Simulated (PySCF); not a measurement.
Isomers of C4H5F. The calculation used PBE0-D3(BJ)/def2-SVP geometry optimisation, gas phase in PySCF. One conformer each; no zero-point energy, no entropy. No frequencies were run at this level. Point groups hold within 0.08 Å.

Question: Order them by energy at this level, lowest first, and give relative energies in kcal/mol.
A. `[CH2:1]=[C:2]=[CH:3][CH2:4][F:5]` with C2–C3–C4–F5 -126°
B. `C([C@@H](F)C)#C`
C. `[CH:1]#[C:2][CH2:3][CH2:4][F:5]` with C2–C3–C4–F5 -179°
D. `CC1=C(F)C1`

Answer: A (0.0), C (3.3), B (3.8), D (12.8).

As drawn, the lowest has cumulated double bonds, which the highest lacks; the highest has a three-membered ring, which the lowest lacks. Neighbours under 2.5 kcal/mol apart (C#CCCF and C#C[C@H](C)F) can change places with a better method, another conformer or zero-point energy.

```tsv
SMILES	E (Eh)	E rel (kcal/mol)	dipole (D)	point group	A, B, C (MHz)
C=C=CCF	-254.73003	0.0	1.82	C1	21956, 2229, 2214
C#CCCF	-254.72477	3.3	1.12	Cs	27121, 2250, 2134
C#C[C@H](C)F	-254.72401	3.8	1.80	C1	8911, 3849, 2898
CC1=C(F)C1	-254.70965	12.8	1.58	Cs	10310, 3686, 2815
```

Question: As an exercise, what shares would exp(−E/RT) give at 1000 K from these electronic energies alone (no entropy, no degeneracies)?

Answer: RT = 1.987 kcal/mol: C=C=CCF 74.6 %, C#CCCF 14.1 %, C#C[C@H](C)F 11.1 %, CC1=C(F)C1 0.1 %.

Cost: 4 timed runs behind this (PBE0-D3(BJ)/def2-SVP geometry optimisation; inputs of 10 atoms) took 7.8 to 26 s of wall time each, on one thread of Arm Neoverse V1 or Arm Neoverse V2 (where recorded). Some hosts were shared with other jobs.
